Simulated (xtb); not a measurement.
CHO (SMILES [CH-]=O), charge -1, singlet, at the geometry of the source list; GFN1-xTB in xtb.

xtb was given this input:
```
$ xtb mol.xyz --gfn 1 --chrg -1 --ohess --json

# file mol.xyz
3

O      0.00000000     0.31146300     1.00926000
C      0.00000000     0.31146300    -0.21085500
H      0.00000000    -0.62292700    -0.79840500
```

Output, abridged:

```
   ID    Z sym.   atoms
    1    8 O      1
    2    6 C      2
    3    1 H      3

           -------------------------------------------------
          |                Calculation Setup                |
           -------------------------------------------------

           -------------------------------------------------
          |                 G F N 1 - x T B                 |
           -------------------------------------------------

          ...................................................
          :                      SETUP                      :
          :.................................................:
          :  # basis functions                  10          :
          :  # atomic orbitals                  10          :
          :  # shells                            6          :
          :  # electrons                        12          :
          :  # halogen bonds                     0          :
          :  max. iterations                   250          :
          :  Hamiltonian                  GFN1-xTB          :
          :  restarted?                      false          :
          :  GBSA solvation                  false          :
          :  PC potential                    false          :
          :  electronic temp.          300.0000000     K    :
          :  accuracy                    1.0000000          :
          :  -> integral cutoff          0.2500000E+02      :
          :  -> integral neglect         0.1000000E-07      :
          :  -> SCF convergence          0.1000000E-05 Eh   :
          :  -> wf. convergence          0.2000000E-04 e    :
          :  Broyden damping             0.4000000          :
          :  net charge                         -1          :
          :  unpaired electrons                  0          :
          ...................................................

 iter      E             dE          RMSdq      gap      omega  full diag
   1     -7.4601016 -0.746010E+01  0.766E+00    1.92       0.0  T
   2     -7.4637034 -0.360173E-02  0.456E+00    1.86       1.0  T
   3     -7.4641041 -0.400747E-03  0.522E-01    1.81       1.0  T
   4     -7.4642906 -0.186460E-03  0.114E-01    1.83       1.0  T
   5     -7.4643142 -0.236269E-04  0.221E-02    1.83       2.6  T
   6     -7.4643150 -0.843524E-06  0.250E-03    1.83      23.1  T
   7     -7.4643150 -0.725563E-08  0.127E-04    1.83     456.3  T
   8     -7.4643150 -0.286358E-10  0.375E-07    1.83  100000.0  T

   *** convergence criteria satisfied after 8 iterations ***

         :::::::::::::::::::::::::::::::::::::::::::::::::::::
         ::                     SUMMARY                     ::
         :::::::::::::::::::::::::::::::::::::::::::::::::::::
         :: total energy              -7.413389922494 Eh    ::
         :: gradient norm              0.147498734793 Eh/a0 ::
         :: HOMO-LUMO gap              1.826248075160 eV    ::
         ::.................................................::
         :: SCC energy                -7.464315038847 Eh    ::
         :: -> electrostatic           0.217568339327 Eh    ::
         :: repulsion energy           0.051187602545 Eh    ::
         :: dispersion energy         -0.000262486192 Eh    ::
         :: halogen bond corr.         0.000000000000 Eh    ::
         :: add. restraining           0.000000000000 Eh    ::
         :: total charge              -1.000000000000 e     ::
         :::::::::::::::::::::::::::::::::::::::::::::::::::::

      -----------------------------------------------------------
     |                   =====================                   |
     |                        A N C O P T                        |
     |                   =====================                   |
     |               Approximate Normal Coordinate               |
     |                Rational Function Optimizer                |
      -----------------------------------------------------------
[...]
 * total energy  :    -7.4133899 Eh     change        0.8881784E-15 Eh
 * total energy  :    -7.4224889 Eh     change       -0.9098998E-02 Eh
 * total energy  :    -7.4242890 Eh     change       -0.1800057E-02 Eh
 * total energy  :    -7.4262761 Eh     change       -0.1987125E-02 Eh
 * total energy  :    -7.4266790 Eh     change       -0.4028661E-03 Eh
 * total energy  :    -7.4268145 Eh     change       -0.1354829E-03 Eh
 * total energy  :    -7.4268262 Eh     change       -0.1176797E-04 Eh
 * total energy  :    -7.4268302 Eh     change       -0.3977182E-05 Eh
   *** GEOMETRY OPTIMIZATION CONVERGED AFTER 8 ITERATIONS ***
         :: total energy              -7.426830196250 Eh    ::
[...]
It seems to be the Cs point group
           -------------------------------------------------
 projected vibrational frequencies (cm⁻¹)
eigval :       -0.00    -0.00    -0.00     0.00     0.00     0.00
eigval :     1396.09  1542.40  2164.12
 reduced masses (amu)
   1:  7.67   2: 14.03   3: 15.81   4: 12.20   5:  5.99   6: 12.66   7:  7.53   8:  8.57
   9:  2.59
 IR intensities (km·mol⁻¹)
   1:  7.46   2: 33.07   3:  8.08   4: 34.69   5:  4.55   6: 31.21   7:238.91   8:179.83
   9:525.01
 Raman intensities (Ä⁴*amu⁻¹)
   1:  0.00   2:  0.00   3:  0.00   4:  0.00   5:  0.00   6:  0.00   7:  0.00   8:  0.00
   9:  0.00
 output can be read by thermo (or use thermo option).
 writing <g98.out> molden fake output.
 recommended (thermochemical) frequency scaling factor: 1.0
           -------------------------------------------------
          |             Thermodynamic Functions             |
           -------------------------------------------------

cs  symmetry found (for desy threshold:  0.10E+00) used in thermo

          ...................................................
          :                      SETUP                      :
          :.................................................:
          :  # frequencies                           3      :
          :  # imaginary freq.                       0      :
          :  linear?                             false      :
          :  only rotor calc.                    false      :
          :  symmetry                               cs      :
          :  rotational number                       1      :
          :  scaling factor                  1.0000000      :
          :  rotor cutoff                   50.0000000 cm⁻¹ :
          :  imag. cutoff                  -20.0000000 cm⁻¹ :
          :.................................................:

    mode    ω/cm⁻¹     T·S(HO)/kcal·mol⁻¹    T·S(FR)/kcal·mol⁻¹   T·S(vib)
   ------------------------------------------------------------------------
   ------------------------------------------------------------------------

   temp. (K)  partition function   enthalpy   heat capacity  entropy
                                   cal/mol     cal/K/mol   cal/K/mol   J/K/mol
 298.15  VIB   1.00                    7.504      0.178      0.029
         ROT  0.104E+04              888.752      2.981     16.784
         INT  0.104E+04              896.256      3.159     16.813
         TR   0.151E+27             1481.254      4.968     36.014
         TOT                        2377.5102     8.1271    52.8262   221.0248

       T/K    H(0)-H(T)+PV         H(T)/Eh          T*S/Eh         G(T)/Eh
   ------------------------------------------------------------------------
    298.15    0.378880E-02    0.154134E-01    0.250994E-01   -0.968603E-02
   ------------------------------------------------------------------------

         :::::::::::::::::::::::::::::::::::::::::::::::::::::
         ::                  THERMODYNAMIC                  ::
         :::::::::::::::::::::::::::::::::::::::::::::::::::::
         :: total free energy          -7.436516225750 Eh   ::
         ::.................................................::
         :: total energy               -7.426830196250 Eh   ::
         :: zero point energy           0.011624602191 Eh   ::
         :: G(RRHO) w/o ZPVE           -0.021310631691 Eh   ::
         :: G(RRHO) contrib.           -0.009686029500 Eh   ::
         :::::::::::::::::::::::::::::::::::::::::::::::::::::

optimized geometry written to: xtbopt.xyz

           -------------------------------------------------
          | TOTAL ENERGY               -7.426830196250 Eh   |
          | TOTAL ENTHALPY             -7.411416790396 Eh   |
          | TOTAL FREE ENERGY          -7.436516225750 Eh   |
          | GRADIENT NORM               0.000620279823 Eh/α |
          | HOMO-LUMO GAP               2.098521867847 eV   |
           -------------------------------------------------

normal termination of xtb
```
